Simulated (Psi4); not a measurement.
# UMS0/cc-pVDZ-DK (sfX2C, density fitting) run of CH3S (SMILES C[S])

Aim: the vertical electron affinity of CH3S at UMS0/cc-pVDZ-DK (sfX2C, density fitting), from 2 runs. 

The results are computed with Psi4 1.11.

## Step 1: The molecule

CH3S has 5 atoms, charge 0, and is taken as a doublet. As SMILES, `C[S]`. Geometry: relaxed at GFN2-xTB.

Bond lengths: C1–S2 1.793 Å, C1–H3 1.087 Å, C1–H4 1.087 Å, C1–H5 1.087 Å. Angles: S2–C1–H3 108.9°, S2–C1–H4 108.9°, S2–C1–H5 108.9°, H3–C1–H4 110.1°, H3–C1–H5 110.0°, H4–C1–H5 110.1°.

## Step 2: Energy and one-electron properties at UMS0/cc-pVDZ-DK (sfX2C, density fitting)

The input, ch3s.inp:

```
memory 1.6 GB

molecule {
  0 2
  C     -0.24020309     0.05533118     0.13022103
  S      2.67868678    -0.61690109    -1.45369072
  H     -0.47365985    -1.26836528     1.68363259
  H     -1.78554552    -0.14894821    -1.20859324
  H     -0.17927832     1.97890230     0.84843034
  units au
}

set basis cc-pVDZ-DK
set reference uks
set scf_type df
set relativistic x2c

e_tot, wfn = energy('ms0', return_wfn=True)
oeprop(wfn, 'MULLIKEN_CHARGES', 'MAYER_INDICES', 'MULTIPOLE(3)')
```

The run is started by

```console
psi4 -i ch3s.inp -o ch3s.out -n 1
```

ch3s.out (excerpt; [...] marks lines left out):

```text
[...]
  Running in c1 symmetry.
[...]
  Nuclear repulsion =   48.663701626351056
[...]
  Multiplicity = 2
[...]
  Nalpha       = 13
  Nbeta        = 12
[...]
    Number of basis functions: 47
[...]
    WARNING: The X2C and Dirac Hamiltonians have substatially different eigenvalues!
             This is probably caused by the recontraction of the basis set.
[...]
   @DF-UKS iter   1:  -439.08432581900462   -2.51317e-01   1.16948e-02 DIIS/ADIIS
[...]
   @DF-UKS iter   9:  -439.24744982533582   -1.72687e-08   9.40660e-07 DIIS
[...]
   @S^2 Observed:                7.555447332E-01
[...]
    Orbital Energies [Eh]
    ---------------------
    Alpha Occupied:
       1A    -88.763750     2A    -10.075980     3A     -7.916924
       4A     -5.786386     5A     -5.778126     6A     -5.767019
       7A     -0.756846     8A     -0.604603     9A     -0.421242
      10A     -0.409765    11A     -0.342529    12A     -0.264647
      13A     -0.217138
    Alpha Virtual:
      14A      0.036327    15A      0.086430    16A      0.111210
      17A      0.116093    18A      0.375150    19A      0.382040
      20A      0.398337    21A      0.494060    22A      0.499503
      23A      0.533463    24A      0.556502    25A      0.559314
[...]
  @DF-UKS Final Energy:  -439.24744982533582
   => Energetics <=
    Nuclear Repulsion Energy =             48.6637016263510560
    One-Electron Energy =                -700.8755388998129092
    Two-Electron Energy =                 245.3991500334978753
    DFT Exchange-Correlation Energy =     -32.4347625853719421
    Empirical Dispersion Energy =           0.0000000000000000
    VV10 Nonlocal Energy =                  0.0000000000000000
    Total Energy =                       -439.2474498253358206
[...]
 Multipole Moments:
 ------------------------------------------------------------------------------------
     Multipole            Electronic (a.u.)      Nuclear  (a.u.)        Total (a.u.)
 ------------------------------------------------------------------------------------
 L = 1.  Multiply by 2.5417464519 to convert [e a0] to [Debye]
 Dipole X            :          3.1652484           -3.7392098           -0.5739614
 Dipole Y            :         -0.7372696            0.8611376            0.1238680
 Dipole Z            :         -1.6977200            2.0293375            0.3316175
 Magnitude           :                                                    0.6743480
 L = 2.  Multiply by 1.3450342976 to convert [e a0^2] to [Debye ang]
 Quadrupole XX       :        -73.0590203           58.3805355          -14.6784847
 Quadrupole XY       :         11.7666212          -12.1399117           -0.3732905
[...]
  Mulliken Charges: (a.u.)
   Center  Symbol    Alpha    Beta     Spin     Total
       1     C     3.06639  3.08369 -0.01730 -0.15009
       2     S     8.53339  7.56472  0.96867 -0.09811
       3     H     0.47332  0.43903  0.03429  0.08764
       4     H     0.46138  0.45993  0.00145  0.07869
       5     H     0.46551  0.45263  0.01289  0.08186
   Total alpha = 13.00000, Total beta = 12.00000, Total charge =  0.00000
  Mayer Bond Indices:
  Total Bond Index:
[...]
```

Run time: 13 s. Hardware: 1 thread of AMD EPYC 7R43 (Zen 3), shared host; peak memory 0.61 GiB.

Atomic charges (e):

```csv
atom,Mulliken
C1,-0.150
S2,-0.098
H3,+0.088
H4,+0.079
H5,+0.082
```

## Step 3: The singlet anion at the same level

The input, ch3s.json:

```json
{
  "schema_name": "qcschema_input",
  "schema_version": 1,
  "molecule": {
    "schema_name": "qcschema_molecule",
    "schema_version": 2,
    "symbols": ["C", "S", "H", "H", "H"],
    "geometry": [-0.24020309, 0.05533118, 0.13022103, 2.67868678, -0.61690109, -1.45369072, -0.47365985, -1.26836528, 1.68363259, -1.78554552, -0.14894821, -1.20859324, -0.17927832, 1.9789023, 0.84843034],
    "molecular_charge": -1,
    "molecular_multiplicity": 1
  },
  "driver": "energy",
  "model": {
    "method": "ms0",
    "basis": "cc-pVDZ-DK"
  },
  "keywords": {
    "reference": "uks",
    "scf_type": "df",
    "relativistic": "x2c",
    "scf_properties": ["MULLIKEN_CHARGES", "MAYER_INDICES", "MULTIPOLE(3)"]
  }
}
```

The run is started by

```console
psi4 --qcschema ch3s.json -n 1 --memory 1600MB
```

stdout (excerpt; [...] marks lines left out):

```text
[...]
  Running in c1 symmetry.
[...]
  Nuclear repulsion =   48.663701626351056
[...]
  Multiplicity = 1
[...]
  Nalpha       = 13
  Nbeta        = 13
[...]
    Number of basis functions: 47
[...]
    WARNING: The X2C and Dirac Hamiltonians have substatially different eigenvalues!
             This is probably caused by the recontraction of the basis set.
[...]
   @DF-UKS iter   1:  -439.02479350693153   -1.91785e-01   1.40731e-02 DIIS/ADIIS
[...]
   @DF-UKS iter   8:  -439.28854510861828   -3.29146e-09   2.86885e-07 DIIS
[...]
   @S^2 Observed:                8.881784197E-15
[...]
  @DF-UKS Final Energy:  -439.28854510861828
   => Energetics <=
    Nuclear Repulsion Energy =             48.6637016263510560
    One-Electron Energy =                -708.3447012921918713
    Two-Electron Energy =                 253.1134622131911271
    DFT Exchange-Correlation Energy =     -32.7210076559686769
    Empirical Dispersion Energy =           0.0000000000000000
    VV10 Nonlocal Energy =                  0.0000000000000000
    Total Energy =                       -439.2885451086182798
[...]
 Multipole Moments:
 ------------------------------------------------------------------------------------
     Multipole            Electronic (a.u.)      Nuclear  (a.u.)        Total (a.u.)
 ------------------------------------------------------------------------------------
 L = 1.  Multiply by 2.5417464519 to convert [e a0] to [Debye]
 Dipole X            :          2.9367150           -3.7392098           -0.8024949
 Dipole Y            :         -0.6762546            0.8611376            0.1848830
 Dipole Z            :         -1.5935538            2.0293375            0.4357836
 Magnitude           :                                                    0.9317119
[...]
  Mulliken Charges: (a.u.)
   Center  Symbol    Alpha    Beta     Spin     Total
       1     C     3.03874  3.03874  0.00000 -0.07748
       2     S     8.43460  8.43460  0.00000 -0.86920
       3     H     0.50887  0.50887  0.00000 -0.01774
       4     H     0.50892  0.50892  0.00000 -0.01784
       5     H     0.50887  0.50887  0.00000 -0.01774
   Total alpha = 13.00000, Total beta = 13.00000, Total charge = -1.00000
  Mayer Bond Indices:
  Total Bond Index:
[...]
```

The result, in JSON:

```text
{
 "driver": "energy",
 "model": {
  "method": "ms0",
  "basis": "cc-pVDZ-DK"
 },
 "success": true,
 "return_result": -439.2885451086183,
 "properties": {
  "calcinfo_nbasis": 47,
  "calcinfo_nmo": 47,
  "calcinfo_nalpha": 13,
  "calcinfo_nbeta": 13,
  "calcinfo_natom": 5,
  "nuclear_repulsion_energy": 48.663701626351056,
  "return_energy": -439.2885451086183,
  "scf_one_electron_energy": -708.3447012921919,
  "scf_two_electron_energy": 253.11346221319113,
  "scf_xc_energy": -32.72100765596868,
  "scf_dipole_moment": [-0.8024948860093106, 0.18488296933468262, 0.4357836461702531],
  "scf_total_energy": -439.2885451086183,
  "scf_iterations": 8
 }
}
```

Run time: 12 s. Hardware: 1 thread of AMD EPYC 7R43 (Zen 3), shared host; peak memory 0.61 GiB.

Atomic charges (e):

```csv
atom,Mulliken
C1,-0.077
S2,-0.869
H3,-0.018
H4,-0.018
H5,-0.018
```

## Step 4: Results

Level: UMS0/cc-pVDZ-DK (sfX2C, density fitting).

| quantity | value |
| --- | --- |
| doublet CH3S: total energy | -439.24745 Eh |
| doublet CH3S: dipole moment | 1.71 D |
| doublet CH3S: HOMO energy (highest over α and β) | -5.55 eV |
| doublet CH3S: LUMO energy (lowest over α and β) | -4.45 eV |
| doublet CH3S: ⟨S²⟩ | 0.756 |
| singlet anion: total energy | -439.28855 Eh |
| singlet anion: HOMO energy | 2.31 eV |
| singlet anion: LUMO energy | 6.83 eV |
| singlet anion: HOMO–LUMO gap | 4.52 eV |
| vertical electron affinity (to the singlet anion) | 1.118 eV |

In words: At fixed nuclei the extra electron is bound by 1.12 eV (26 kcal/mol). The basis has no diffuse functions, so the error can pass this value. Mulliken charges (doublet CH3S) run from -0.15 on C1 to +0.09 on H3; they depend strongly on the basis. The HOMO of this anion lies above zero, so its frontier levels hang on the basis. Mulliken charges (singlet anion) run from -0.87 on S2 to -0.02 on H3. The HOMO (singlet anion) lies at positive energy, 2.31 eV, as semi-local functionals often give for anions: either the electron is unbound or self-interaction and a compact basis push the level up; values depend on the basis.
